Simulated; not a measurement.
Breaking a bond: SMILES FC(F)F (CHF3). The C1–F5 bond (C1 also carries F, F, H; F5 carries nothing else) is varied alone, starting from the PBE0/def2-TZVP optimised geometry.

Methods: UHF/cc-pVTZ; RHF/cc-pVTZ; UKS-PBE0 = unrestricted PBE0/cc-pVTZ; RKS-PBE0 = restricted PBE0/cc-pVTZ.

Scanned distances (Å): 1.06, 1.12, 1.20, 1.27, 1.30, 1.33, 1.37, 1.39, 1.47, 1.57, 1.66, 1.83, 2.02, 2.19, 2.40, 2.72, 2.92, 3.24, 3.59, 3.99, 4.64.

**Question.** Where does the unrestricted solution first break spin symmetry (<S²> of 0.01 or more)?

**Answer.** UHF: between 1.66 and 1.83 Å; UKS-PBE0: between 2.02 and 2.19 Å.

```json
[
 {"R / Å": "1.06", "<S²> UHF": "0.00", "E(RHF) − E(UHF) / eV": "0.000", "<S²> UKS-PBE0": "0.00", "E(RKS-PBE0) − E(UKS-PBE0) / eV": "0.000"},
 {"R / Å": "1.12", "<S²> UHF": "0.00", "E(RHF) − E(UHF) / eV": "0.000", "<S²> UKS-PBE0": "0.00", "E(RKS-PBE0) − E(UKS-PBE0) / eV": "0.000"},
 {"R / Å": "1.20", "<S²> UHF": "0.00", "E(RHF) − E(UHF) / eV": "0.000", "<S²> UKS-PBE0": "0.00", "E(RKS-PBE0) − E(UKS-PBE0) / eV": "0.000"},
 {"R / Å": "1.27", "<S²> UHF": "0.00", "E(RHF) − E(UHF) / eV": "0.000", "<S²> UKS-PBE0": "0.00", "E(RKS-PBE0) − E(UKS-PBE0) / eV": "0.000"},
 {"R / Å": "1.30", "<S²> UHF": "0.00", "E(RHF) − E(UHF) / eV": "0.000", "<S²> UKS-PBE0": "0.00", "E(RKS-PBE0) − E(UKS-PBE0) / eV": "0.000"},
 {"R / Å": "1.33", "<S²> UHF": "0.00", "E(RHF) − E(UHF) / eV": "0.000", "<S²> UKS-PBE0": "0.00", "E(RKS-PBE0) − E(UKS-PBE0) / eV": "0.000"},
 {"R / Å": "1.37", "<S²> UHF": "0.00", "E(RHF) − E(UHF) / eV": "0.000", "<S²> UKS-PBE0": "0.00", "E(RKS-PBE0) − E(UKS-PBE0) / eV": "0.000"},
 {"R / Å": "1.39", "<S²> UHF": "0.00", "E(RHF) − E(UHF) / eV": "0.000", "<S²> UKS-PBE0": "0.00", "E(RKS-PBE0) − E(UKS-PBE0) / eV": "0.000"},
 {"R / Å": "1.47", "<S²> UHF": "0.00", "E(RHF) − E(UHF) / eV": "0.000", "<S²> UKS-PBE0": "0.00", "E(RKS-PBE0) − E(UKS-PBE0) / eV": "0.000"},
 {"R / Å": "1.57", "<S²> UHF": "0.00", "E(RHF) − E(UHF) / eV": "0.000", "<S²> UKS-PBE0": "0.00", "E(RKS-PBE0) − E(UKS-PBE0) / eV": "0.000"},
 {"R / Å": "1.66", "<S²> UHF": "0.00", "E(RHF) − E(UHF) / eV": "0.000", "<S²> UKS-PBE0": "0.00", "E(RKS-PBE0) − E(UKS-PBE0) / eV": "0.000"},
 {"R / Å": "1.83", "<S²> UHF": "0.14", "E(RHF) − E(UHF) / eV": "0.016", "<S²> UKS-PBE0": "0.00", "E(RKS-PBE0) − E(UKS-PBE0) / eV": "0.000"},
 {"R / Å": "2.02", "<S²> UHF": "0.63", "E(RHF) − E(UHF) / eV": "0.556", "<S²> UKS-PBE0": "0.00", "E(RKS-PBE0) − E(UKS-PBE0) / eV": "0.000"},
 {"R / Å": "2.19", "<S²> UHF": "0.82", "E(RHF) − E(UHF) / eV": "1.279", "<S²> UKS-PBE0": "0.15", "E(RKS-PBE0) − E(UKS-PBE0) / eV": "0.020"},
 {"R / Å": "2.40", "<S²> UHF": "0.92", "E(RHF) − E(UHF) / eV": "2.167", "<S²> UKS-PBE0": "0.44", "E(RKS-PBE0) − E(UKS-PBE0) / eV": "0.215"},
 {"R / Å": "2.72", "<S²> UHF": "0.98", "E(RHF) − E(UHF) / eV": "3.324", "<S²> UKS-PBE0": "0.68", "E(RKS-PBE0) − E(UKS-PBE0) / eV": "0.626"},
 {"R / Å": "2.92", "<S²> UHF": "1.00", "E(RHF) − E(UHF) / eV": "3.920", "<S²> UKS-PBE0": "0.76", "E(RKS-PBE0) − E(UKS-PBE0) / eV": "0.871"},
 {"R / Å": "3.24", "<S²> UHF": "1.00", "E(RHF) − E(UHF) / eV": "4.701", "<S²> UKS-PBE0": "0.85", "E(RKS-PBE0) − E(UKS-PBE0) / eV": "1.207"},
 {"R / Å": "3.59", "<S²> UHF": "1.01", "E(RHF) − E(UHF) / eV": "5.367", "<S²> UKS-PBE0": "0.91", "E(RKS-PBE0) − E(UKS-PBE0) / eV": "1.493"},
 {"R / Å": "3.99", "<S²> UHF": "1.01", "E(RHF) − E(UHF) / eV": "5.935", "<S²> UKS-PBE0": "0.95", "E(RKS-PBE0) − E(UKS-PBE0) / eV": "1.732"},
 {"R / Å": "4.64", "<S²> UHF": "1.01", "E(RHF) − E(UHF) / eV": "6.531", "<S²> UKS-PBE0": "0.99", "E(RKS-PBE0) − E(UKS-PBE0) / eV": "1.977"}
]
```
